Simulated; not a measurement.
`N=CCCl` → `[CH2]` (triplet) + `N=CCl` at 400 K and 1 bar (formal loss of a carbene).

Gas-phase electronic energies from the program, PBE0-D4/def2-TZVP geometries. CBS: MP2 limit from def2 TZ/QZ plus the TZ coupled-cluster correction, frozen cores. This one scheme is used for every species. Triplets are unrestricted, without spin–orbit coupling. One conformer a species, not always the lowest.

```tsv
species	CCSD(T)/CBS energy (Eh)	H − E (kJ/mol)	S (J/(mol·K))
`N=CCCl`	-592.96677	180.9	312.7
`[CH2]` (triplet)	-39.09499	59.0	205.7
`N=CCl`	-553.70684	99.7	275.2
```

H − E and S are ideal-gas, rigid-rotor, harmonic terms from PBE0-D4/def2-TZVP, for one conformer and one mirror image of each species, with the whole ground term of open shells counted as degenerate. 1 Eh = 2625.50 kJ/mol, R = 8.31446 J/(mol·K).

Question: By hand: ΔE, ΔH, ΔS and ΔG.

Answer: ΔE = (-39.09499) + (-553.70684) − (-592.96677) = 0.16494 Eh = 433.0 kJ/mol. Δ(H − E) = 59.0 + 99.7 − 180.9 = -22.2, so ΔH = 410.8 kJ/mol. ΔS = 205.7 + 275.2 − 312.7 = 168.2 J/(mol·K). ΔG = 410.8 − 400 × (168.2)/1000 = 343.5 kJ/mol.

Question: By hand: the equilibrium constant, and the temperature at which ΔG would vanish if ΔH and ΔS stayed fixed.

Answer: log₁₀ K = −ΔG/(RT ln 10) = -44.9. ΔG = 0 at ΔH/ΔS = 2442 K.

The number of gas molecules changes by +1, which sets the sign of ΔS. A doubt of 5 kJ/mol in ΔE shifts log₁₀ K by 0.7 here. Other conformers and mirror images would add mixing entropy, several J/(mol·K) or more a flexible species. A triplet takes part, so the spin changes. These are equilibria of isolated gas molecules and say nothing of rates. Largest T1 diagnostic: 0.012 (customary marks: 0.02 for closed shells, 0.045 for open ones).

Wall times of runs on species here (3 to 8 atoms): PBE0-D4/def2-TZVP relaxation (3 runs), 2.4 to 20 s each; PBE0-D4/def2-TZVP vibrational analysis (3 runs), 1.9 to 96 s each. They ran on 2 threads of AMD EPYC 7R13 or Arm Neoverse V1. The hosts were shared with other jobs. The program was a development build.
